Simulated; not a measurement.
hcp Tl was calculated with PBE (PAW).

Numerical settings: plane-wave cutoff 500 eV, 16×16×1 k mesh (along the axes of the cell as run), Fermi–Dirac smearing 0.1 eV, scalar-relativistic PAW data made under PBE.

Task: What does this level give for the surface energy of the (10-11) face and work function of the (10-11) face?

Result: 
* **surface energy of the (10-11) face**: 0.28 J/m²
* **work function of the (10-11) face**: 3.62 eV

The slab of 12 atoms is relaxed and unreconstructed.

Spin–orbit coupling is not included; it can shift volumes and moduli of such heavy elements.

The computed numbers hold no vibrational or temperature effects.

The result took very roughly 30 core-minutes.
